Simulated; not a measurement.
CHO (SMILES [CH-]=O), charge -1, singlet, at the geometry of the source list (a gas-phase anion, which may not be bound at this level); MP2/cc-pVTZ.

Here is a job for the program.
Input:
```yaml
crystal:
  periodic: [false, false, false]
  atoms:
    - {symbol: O, position_ang: [0.00000000, 0.31146300, 1.00926000]}
    - {symbol: C, position_ang: [0.00000000, 0.31146300, -0.21085500]}
    - {symbol: H, position_ang: [0.00000000, -0.62292700, -0.79840500]}
basis:
  gaussian:
    orbitals: cc-pVTZ
total_charge: -1
magnetization: {spin_polarized: false}
correlation: {method: mp2}
```

It wrote (shortened):

```
Functional definition: HF
438 factors; integrals over basis functions are off by at most 1.6e-3 eV
mean field evaluation 1: about -3079.9674 eV, gradient 2.3e1 eV
mean field evaluation 2: about -3079.9682 eV, gradient 2.3e1 eV
mean field evaluation 4: about -3081.3179 eV, gradient 2.8e0 eV
mean field evaluation 8: about -3081.3607 eV, gradient 1.3e-1 eV
mean field -3081.36098958 eV, -113.2379277455 hartree, gradient 2.4e-6 eV, S^2 0.000000; 0 other end points of the search recorded, 0 dependent functions left out; unrestricted orbitals would lower it
mean field evaluation 16: about -3081.3392 eV, gradient 2.8e0 eV
2 core orbitals not correlated
reference -3081.36098958 eV, -113.2379277455 hartree; 6, 6 occupied and 66, 66 virtual orbitals, 438 factors
second order -10.73437033 eV of doubles, -0.00000000 eV of singles
Total energy: -3092.09535991 eV, -113.6324085792 hartree
```
